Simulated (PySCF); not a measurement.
From one molecule to another.

First species: 1-isocyanoprop-2-yne, C4H3N.
SMILES with atom numbers: `[C-:1]#[N+:2][CH2:3][C:4]#[CH:5]` (hydrogens: H6, H7 on C3; H8 on C5)

Structure used (PBE0-D3(BJ)/def2-TZVP), in Å, numbered top down from 1:
```
atom  x, y, z in Å
C1     2.6478   -0.0773    0.3895
N2     1.5307   -0.3697    0.2356
C3     0.1768   -0.7428    0.0496
C4    -0.7098    0.4025   -0.0955
C5    -1.4542    1.3324   -0.2172
H6    -0.1362   -1.3491    0.9050
H7     0.1113   -1.3783   -0.8387
H8    -2.1112    2.1632   -0.3251
```

Second species: propynyl isocyanide, C4H3N.
Bonds: C1–N2 (triple), N2–C3, C3–C4 (triple), C4–C5. Hydrogens: H6, H7, H8 on C5.

Levels: B97-2/pcSseg-2 for dipole moment, HOMO energy, LUMO energy and HOMO–LUMO gap; PBE0-D3(BJ)/def2-TZVP for rotational constant A and rotational constant C. Geometries: PBE0-D3(BJ)/def2-TZVP. All species are isolated and taken at one optimised geometry, non-relativistic unless stated. Electronic properties by PySCF.

Values for the first species:

* Dipole moment: 3.59 D
* HOMO energy: -8.25 eV
* LUMO energy: -0.11 eV
* HOMO–LUMO gap: 8.14 eV
* Rotational constant A: 20.878 GHz
* Rotational constant C: 2.734 GHz

**Question.** Estimate the same properties for the second species, and the change in each.

**Answer.** 
```csv
property,first,second,second less first
dipole moment,3.59 D,4.26 D,+0.67 D
HOMO energy,-8.25 eV,-7.82 eV,+0.43 eV
LUMO energy,-0.11 eV,-0.97 eV,-0.86 eV
HOMO–LUMO gap,8.14 eV,6.85 eV,-1.29 eV
rotational constant A,20.878 GHz,160.051 GHz,+139.173 GHz
rotational constant C,2.734 GHz,2.219 GHz,-0.515 GHz
```

On the first: The dipole equals about 12.0 × 10⁻³⁰ C·m (1 D = 3.33564 × 10⁻³⁰ C·m). Geometry: PBE0-D3(BJ)/def2-TZVP; no solvent, vibrations or thermal averaging.

On the second: The dipole equals about 14.2 × 10⁻³⁰ C·m (1 D = 3.33564 × 10⁻³⁰ C·m). Point group C3v permits a dipole; with 4.26 D the species has a pure rotational spectrum. Isolated species at its PBE0-D3(BJ)/def2-TZVP geometry, gas phase.

Wall-clock times with 8 atoms in the input: B97-2/pcSseg-2 NMR shielding (2 runs), 11 to 13 s each; PBE0-D3(BJ)/def2-TZVP geometry optimisation (2 runs), 47 to 59 s each. They ran on one thread of Arm Neoverse V1 or Arm Neoverse V2. Each time covers all that its run computed. The hosts were shared with other jobs.
